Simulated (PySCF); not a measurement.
The same groups moved round the core (propene methyl). Gas-phase values, no solvent. One relaxed conformer stands for each flexible species; it need not be the lowest. Strings in code marks are SMILES.

The T1 excitation (TDA) from two functionals at the same geometries (PBE0-D3(BJ)/def2-TZVP), both in PySCF: PBE-D3(BJ)/def2-TZVP and M06-2X/def2-TZVP. Excitations are Tamm–Dancoff values on a coarser integration grid. The basis has no diffuse functions, so Rydberg states are missing or too high.

| species | M06-2X/def2-TZVP (eV) |
|---|---|
| `C=C(C)C` | 4.81 |
| `C=CCC` (C–C–C–C torsion 120°) | 4.87 |
| `C/C=C/C` | 4.82 |

Problem. What does PBE-D3(BJ)/def2-TZVP give for each?

Solution. 
- `C=C(C)C`: 4.46
- `C=CCC` (C–C–C–C torsion 120°): 4.55
- `C/C=C/C`: 4.48
Over these rows, drawn at random from the members with no instability flagged (it was tested for open shells, ions and some series alone), PBE minus M06-2X: mean -0.34 eV, from -0.35 eV to -0.32 eV.
